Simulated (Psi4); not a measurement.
# A workflow on C3H8 (propane), part 2 of 3

Psi4 1.11.

## 3. A structure relaxation at PBE0-D4/def2-TZVP (density fitting) (run 2)

The input, calc.inp:

```
memory 4400 MB

molecule system {
  C     -0.807066     0.749305    -0.636654
  C     -0.090297     0.195073     0.597664
  C      0.967326    -0.857759     0.257615
  H     -1.329920    -0.057270    -1.193306
  H     -0.090494     1.223197    -1.340220
  H     -1.565599     1.511955    -0.366527
  H      0.386974     1.031100     1.154995
  H     -0.838282    -0.241944     1.295362
  H      1.473708    -1.242730     1.166318
  H      1.750092    -0.440471    -0.410587
  H      0.516453    -1.725972    -0.267866
  symmetry c1
}

set basis def2-TZVP
set scf_type df
set geom_maxiter 50
set max_force_g_convergence 0.0002

e_tot, wfn = opt("pbe0-d4", return_wfn=True)
```

Run with:

```
psi4 -n 2 calc.inp calc.out
```

calc.out:

```text
Psi4 1.11 release

gradient() will perform analytic gradient computation.

   => Loading Basis Set <=

    Name: DEF2-TZVP
    Role: ORBITAL
    Keyword: BASIS

   => PBE0-D4(BJ,EEQ)ATM: Empirical Dispersion <=

        a1 =       0.400856
        a2 =       5.029288
       alp =      16.000000
        s6 =       1.000000
        s8 =       1.200655
        s9 =       1.000000
        ga =       3.000000
        gc =       2.000000
        wf =       6.000000

         ---------------------------------------------------------
                                   SCF
                              RKS Reference
                        2 Threads,   4196 MiB Core
         ---------------------------------------------------------

  ==> Geometry <==

    Molecular point group: c1
    Full point group: C1

    Geometry (in Angstrom), charge = 0, multiplicity = 1:

       Center              X                  Y                   Z               Mass
    ------------   -----------------  -----------------  -----------------  -----------------
         C           -0.833048544061     0.724391676931    -0.697067313288    12.000000000000
         C           -0.116279544061     0.170159676931     0.537250686712    12.000000000000
         C            0.941343455939    -0.882672323069     0.197201686712    12.000000000000
[... 7 lines of this table left out ...]
         H            0.490470455939    -1.750885323069    -0.328279313288     1.007825032230

  Running in c1 symmetry.

  Rotational constants: A =      0.97156  B =      0.27753  C =      0.24615 [cm^-1]
  Rotational constants: A =  29126.76963  B =   8320.11885  C =   7379.46040 [MHz]
  Nuclear repulsion =   81.854920124403037

  Charge       = 0
  Multiplicity = 1
  Electrons    = 26
  Nalpha       = 13
  Nbeta        = 13

  ==> Algorithm <==

  SCF Algorithm Type is DF.
  DIIS enabled.
  MOM disabled.
  Fractional occupation disabled.
  Guess Type is SAD.
  Energy threshold   = 1.00e-08
  Density threshold  = 1.00e-08
  Integral threshold = 1.00e-12

  ==> Primary Basis <==

  Basis Set: DEF2-TZVP
    Blend: DEF2-TZVP
    Number of shells: 65
    Number of basis functions: 141
    Number of Cartesian functions: 156
    Spherical Harmonics?: true
    Max angular momentum: 3

  ==> DFT Potential <==

   => LibXC <=

    Version 7.1.2

   => Composite Functional: PBE0-D4BJEEQATM <=

    PBE0-d4bjeeqatm Hyb-GGA Exchange-Correlation Functional

    Deriv               =              1
    GGA                 =           TRUE
    Meta                =          FALSE

    Exchange Hybrid     =           TRUE
    MP2 Hybrid          =          FALSE

   => Exchange Functionals <=

    0.7500   Perdew, Burke & Ernzerhof

   => Exact (HF) Exchange <=

    0.2500               HF

   => Correlation Functionals <=

    1.0000   Perdew, Burke & Ernzerhof

   => LibXC Density Thresholds  <==

    XC_HYB_GGA_XC_PBEH:  1.00E-15

   => Molecular Quadrature <=

    Radial Scheme          =       TREUTLER
    Pruning Scheme         =           NONE
    Nuclear Scheme         =       TREUTLER

    Blocking Scheme        =         OCTREE
    BS radius alpha        =              1
    Pruning alpha          =              1
    Radial Points          =             75
    Spherical Points       =            302
    Total Points           =         236540
    Total Blocks           =           1795
    Max Points             =            256
    Max Functions          =            140
    Weights Tolerance      =       1.00E-15

   => Loading Basis Set <=

    Name: (DEF2-TZVP AUX)
    Role: JKFIT
    Keyword: DF_BASIS_SCF

  ==> Integral Setup <==

  DFHelper Memory: AOs need 0.060 GiB; user supplied 2.221 GiB.
  SCF_SUBTYPE=INCORE selected. In-core MEM_DF algorithm will be used.
  Using in-core AOs.

  ==> MemDFJK: Density-Fitted J/K Matrices <==

    J tasked:                   Yes
    K tasked:                   Yes
    wK tasked:                   No
    Memory [MiB]:              2274
    Algorithm:                 Core
    Schwarz Cutoff:           1E-12
    Mask sparsity (%):       0.3119
    Fitting Condition:        1E-10

   => Auxiliary Basis Set <=

  Basis Set: (DEF2-TZVP AUX)
    Blend: DEF2-UNIVERSAL-JKFIT
    Number of shells: 123
    Number of basis functions: 369
    Number of Cartesian functions: 427
    Spherical Harmonics?: true
    Max angular momentum: 4

  Cached 100.0% of DFT collocation blocks in 0.853 [GiB].

  Minimum eigenvalue in the overlap matrix is 4.0253028132E-04.
  Reciprocal condition number of the overlap matrix is 4.5757209045E-05.
    Using symmetric orthogonalization.

  ==> Pre-Iterations <==

  SCF Guess: Superposition of Atomic Densities via on-the-fly atomic UHF (no occupation information).

   -------------------------
    Irrep   Nso     Nmo
   -------------------------
     A        141     141
   -------------------------
    Total     141     141
   -------------------------

  ==> Iterations <==

                           Total Energy        Delta E     RMS |[F,P]|

[... 1 line left out ...]
   @DF-RKS iter   1:  -118.60227017565718   -2.42076e-01   6.47625e-03 DIIS/ADIIS
[... 1 line left out ...]
   @DF-RKS iter   3:  -119.02888982209312   -6.58988e-01   4.95967e-04 DIIS/ADIIS
[... 1 line left out ...]
   @DF-RKS iter   5:  -119.03134889723324   -6.50891e-04   5.60805e-05 DIIS
[... 1 line left out ...]
   @DF-RKS iter   7:  -119.03137787879569   -9.26176e-07   1.46834e-06 DIIS
[... 1 line left out ...]
   @DF-RKS iter   9:  -119.03137790503459   -2.69452e-10   1.72877e-08 DIIS
[... 1 line left out ...]
   @DF-RKS iter  11:  -119.03137790503801   -1.49214e-12   1.11018e-09 DIIS
[... 26 lines left out ...]
    Final Occupation by Irrep:
[... 9 lines left out ...]
    Nuclear Repulsion Energy =             81.8549201244030371
[... 1 line left out ...]
    Two-Electron Energy =                 134.0802216482885854
[... 1 line left out ...]
    Empirical Dispersion Energy =          -0.0042687232971654
[... 1 line left out ...]
    Total Energy =                       -119.0313779050379850
[... 15 lines left out ...]
 Dipole Y            :          0.1426989           -0.1325972            0.0101017
[... 74 lines left out ...]
    Weights Tolerance      =       1.00E-15
[... 49 lines left out ...]
	Measures of convergence in internal coordinates in au.
[... 6 lines left out ...]
	  Convergence Criteria              o    2.00e-04 *             o             o             o~
[... 137 lines left out ...]
                           Total Energy        Delta E     RMS |[F,P]|
[... 2 lines left out ...]
   @DF-RKS iter   1:  -119.03284225443659    3.21888e-02   7.07607e-05 DIIS
[... 1 line left out ...]
   @DF-RKS iter   3:  -119.03291553917302   -7.83706e-05   3.49937e-06 DIIS
[... 1 line left out ...]
   @DF-RKS iter   5:  -119.03291563975733   -1.85864e-08   5.13617e-07 DIIS
[... 1 line left out ...]
   @DF-RKS iter   7:  -119.03291564219450   -1.38130e-11   5.67021e-09 DIIS
[... 7 lines left out ...]
    Final Occupation by Irrep:
[... 9 lines left out ...]
    Nuclear Repulsion Energy =             82.8752589643811604
[... 1 line left out ...]
    Two-Electron Energy =                 135.0956490112355368
[... 1 line left out ...]
    Empirical Dispersion Energy =          -0.0042886813282077
[... 1 line left out ...]
    Total Energy =                       -119.0329156421944816
[... 15 lines left out ...]
 Dipole Y            :          0.1434237           -0.1329010            0.0105227
[... 43 lines left out ...]
    Weights Tolerance      =       1.00E-15
[... 49 lines left out ...]
	Measures of convergence in internal coordinates in au.
[... 6 lines left out ...]
	  Convergence Criteria              o    2.00e-04 *             o             o             o
[... 89 lines left out ...]
                           Total Energy        Delta E     RMS |[F,P]|
[... 2 lines left out ...]
   @DF-RKS iter   1:  -119.03292313211581   -4.67993e-04   5.08793e-06 DIIS
[... 1 line left out ...]
   @DF-RKS iter   3:  -119.03292340675493   -1.88318e-07   8.87957e-07 DIIS
[... 1 line left out ...]
   @DF-RKS iter   5:  -119.03292341428107   -1.26221e-10   2.83574e-08 DIIS
[... 1 line left out ...]
  Energy and wave function converged.
[... 17 lines left out ...]
    Virtual:

      14A      0.047672    15A      0.089946    16A      0.095255
      17A      0.102625    18A      0.117169    19A      0.134602
      20A      0.150447    21A      0.160140    22A      0.161588
[... 39 lines of this table left out ...]
     140A     22.418527   141A     22.521010

    Final Occupation by Irrep:
              A
    DOCC [    13 ]
    NA   [    13 ]
    NB   [    13 ]

  @DF-RKS Final Energy:  -119.03292341429024

   => Energetics <=

    Nuclear Repulsion Energy =             82.7881822692869775
    One-Electron Energy =                -322.2904435200741773
    Two-Electron Energy =                 135.0092051794742929
    DFT Exchange-Correlation Energy =     -14.5355812804540854
    Empirical Dispersion Energy =          -0.0042860625232615
    VV10 Nonlocal Energy =                  0.0000000000000000
    Total Energy =                       -119.0329234142902521

Computation Completed

Properties will be evaluated at   0.000000,   0.000000,   0.000000 [a0]

Properties computed using the SCF density matrix

 Multipole Moments:

 ------------------------------------------------------------------------------------
     Multipole            Electronic (a.u.)      Nuclear  (a.u.)        Total (a.u.)
 ------------------------------------------------------------------------------------

 L = 1.  Multiply by 2.5417464519 to convert [e a0] to [Debye]
 Dipole X            :         -0.0969598            0.0899310           -0.0070288
 Dipole Y            :          0.1439799           -0.1335301            0.0104498
 Dipole Z            :          0.4513299           -0.4185971            0.0327328
 Magnitude           :                                                    0.0350719

 ------------------------------------------------------------------------------------

	total time  =          6 seconds =       0.10 minutes

         ------------------------------------------------------------
                                   SCF GRAD
         ------------------------------------------------------------

  ==> Geometry <==

    Molecular point group: c1
    Full point group: C1

    Geometry (in Angstrom), charge = 0, multiplicity = 1:

       Center              X                  Y                   Z               Mass
    ------------   -----------------  -----------------  -----------------  -----------------
         C           -0.824661316524     0.716157877691    -0.691810123705    12.000000000000
         C           -0.115177575285     0.170971138029     0.535962993379    12.000000000000
         C            0.931782209721    -0.875166402466     0.193348143179    12.000000000000
[... 7 lines of this table left out ...]
         H            0.481728412235    -1.727164814788    -0.324298688515     1.007825032230

  Nuclear repulsion =   82.788182269286978

   => Molecular Quadrature <=

    Radial Scheme          =       TREUTLER
    Pruning Scheme         =           NONE
    Nuclear Scheme         =       TREUTLER

    Blocking Scheme        =         OCTREE
    BS radius alpha        =              1
    Pruning alpha          =              1
    Radial Points          =             75
    Spherical Points       =            302
    Total Points           =         236346
    Total Blocks           =           1799
    Max Points             =            256
    Max Functions          =            140
    Weights Tolerance      =       1.00E-15

  -Total Gradient:
     Atom            X                  Y                   Z
    ------   -----------------  -----------------  -----------------
       1       -0.000010959735     0.000041674497     0.000149287720
       2        0.000061951418    -0.000076218903    -0.000223386241
       3       -0.000060740191     0.000061363200     0.000151201172
[... 7 lines of this table left out ...]
      11        0.000068736478     0.000009659154     0.000001905450

	total time  =          2 seconds =       0.03 minutes

    			-----------------------------------------

    			 OPTKING 3.0: for geometry optimizations

    			        with contributions from

    			-----------------------------------------

	                            ===> Fragment 1 <==

	 Z (Atomic Numbers)          Masses                          Geom
	       6.000000            12.000000         -1.55838403  1.35334225 -1.30733166
	       6.000000            12.000000         -0.21765407  0.32308863  1.01282327
	       6.000000            12.000000          1.76081318 -1.65382481  0.36537504
[... 7 lines of this table left out ...]
	       1.000000             1.007825          0.91033477 -3.26386847 -0.61283570

	 - Coordinate -           - BOHR/RAD -       - ANG/DEG -
	 R(1,2)           =         2.870905           1.519218
	 R(1,4)           =         2.067008           1.093814
	 R(1,5)           =         2.066985           1.093801
[... 42 lines of this table left out ...]
	 D(8,2,3,11)      =         1.089725          62.436615

	        --- Internal Coordinate Step in ANG or DEG, aJ/ANG or AJ/DEG ---
	-------------------------------------------------------------------------------
	           Coordinate      Previous         Force          Change          New
	           ----------      --------        ------          ------        ------
	               R(1,2)       1.51922       -0.00045        0.00004       1.51926
	               R(1,4)       1.09381        0.00028        0.00002       1.09383
	               R(1,5)       1.09380        0.00029        0.00003       1.09383
[... 42 lines of this table left out ...]
	          D(8,2,3,11)      62.43662       -0.00000       -0.09714      62.33948
	-------------------------------------------------------------------------------

	                                 ==> Convergence Check <==

	Measures of convergence in internal coordinates in au.

	Criteria marked as inactive (o), active & met (*), and active & unmet ( ).

	----------------------------------------------------------------------------------------------
	   Step    Total Energy     Delta E     Max Force     RMS Force      Max Disp      RMS Disp
	----------------------------------------------------------------------------------------------
	  Convergence Criteria              o    2.00e-04 *             o             o             o
	----------------------------------------------------------------------------------------------
	     3    -119.03292341   -7.77e-06 o    1.90e-04 *    5.11e-05 o    7.35e-03 o    3.06e-03 o  ~
	----------------------------------------------------------------------------------------------

Next Geometry in Ang
	Fragment 1 (Ang)

	    C  -0.8244620574   0.7157810573  -0.6918305991
	    C  -0.1160194771   0.1703516666   0.5364881647
	    C   0.9322036183  -0.8743286412   0.1929678623
[... 7 lines of this table left out ...]
	    H   0.4827778774  -1.7264362385  -0.3250940995

    Final optimized geometry and variables:
    Molecular point group: c1
    Full point group: C1

    Geometry (in Angstrom), charge = 0, multiplicity = 1:

    C           -0.824661316524     0.716157877691    -0.691810123705
    C           -0.115177575285     0.170971138029     0.535962993379
    C            0.931782209721    -0.875166402466     0.193348143179
[... 7 lines of this table left out ...]
    H            0.481728412235    -1.727164814788    -0.324298688515

    Psi4 run time: 0:00:30.30

[set-up sections that repeat, and orbital energies of the middle runs, are left out above]
```

The script printed:

```text
Optimizer: Optimization complete!
```

It took 32 s on 2 threads of Intel Xeon Platinum 8259CL at 2.50GHz (Skylake/Cascade Lake), shared host; peak memory 1.2 GiB.

Step by step:

```
step  energy from the first frame kept (eV)  largest force (eV/Å)
   0                                 0.0000                0.5437
   1                                -0.0418                0.0681
   2                                -0.0421                0.0126
```

After the run. Bond lengths: C1–C2 1.519 Å, C2–C3 1.519 Å, C1–H4 1.094 Å, C1–H5 1.094 Å, C1–H6 1.092 Å, C2–H7 1.095 Å, C2–H8 1.095 Å, C3–H9 1.092 Å, C3–H10 1.094 Å, C3–H11 1.094 Å. Some angles: C1–C2–C3 112.7°, C1–C2–H7 109.5°, C1–C2–H8 109.5°, C3–C2–H7 109.5°, C3–C2–H8 109.5°, C2–C1–H4 111.1°, C2–C1–H5 111.1°, C2–C1–H6 111.7°, C2–C3–H9 111.7°, C2–C3–H10 111.1°.

Runs 3 to 5 aren't shown in full; the table further down has their settings and results.

[end of part 2 of 3]
